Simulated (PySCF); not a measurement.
Atoms are numbered as in `[CH2:1]1[CH2:2][C@@H:3]2[O:4][C@@H:5]2[CH2:6]1`; H(Xn) means a hydrogen on atom n. Ha(C1), Ha(C2), Ha(C6) are cis to O4 on the ring; Hb(C1), Hb(C2), Hb(C6) are trans to O4 on the ring.

Method: PBE0-D3(BJ)/def2-SVP geometry, GIAO KT3/pcSseg-2 shieldings, in PySCF 2.14 (equivalent nuclei averaged, gas phase, no relativistic terms, one computed conformer).

Referencing at the same level of theory: TMS for ¹³C (σ = 181.31 ppm), ¹H (σ = 31.35 ppm); ¹⁷O (σ = 323.80 ppm) vs H2O.

| atoms | nucleus | count | δ (ppm) |
| --- | --- | --- | --- |
| C1 | ¹³C | 1 | 22.8 |
| C2/C6 | ¹³C | 2 | ? |
| O4 | ¹⁷O | 1 | 30.8 |
| Ha(C1) | ¹H | 1 | ? |
| C3/C5 | ¹³C | 2 | 56.0 |
| Hb(C1) | ¹H | 1 | ? |
| Ha(C2)/Ha(C6) | ¹H | 2 | 1.94 |
| Hb(C2)/Hb(C6) | ¹H | 2 | 1.40 |
| H(C3)/H(C5) | ¹H | 2 | 3.14 |

Estimate the values marked ?.

Answers


- C2/C6: 31.6 ppm, sp3 CH2 in a ring; aliphatic region, no heteroatom directly attached
- Ha(C1): 1.46 ppm, hydrogen on an sp3 CH2 in a ring; far from electronegative atoms and π systems
- Hb(C1): 1.39 ppm, hydrogen on an sp3 CH2 in a ring; far from electronegative atoms and π systems

Shifts are as computed, not scaled to solution data. Of 1211 compounds with measured shifts, 218 miss one by over three times the rms of a fit or turn the order of signals round; such compounds aren't used in these exercises. Experimental scales use liquid or dissolved standards, which lie at an offset from isolated H2O (liquid H2O: subtract about 36 ppm).

Cost: the KT3/pcSseg-2 NMR shielding run behind this (14 atoms in its input) took 69 s (wall time) on one thread of Arm Neoverse V1, with a peak memory of 1.1 GiB. The host was shared with other jobs, which can slow a run.
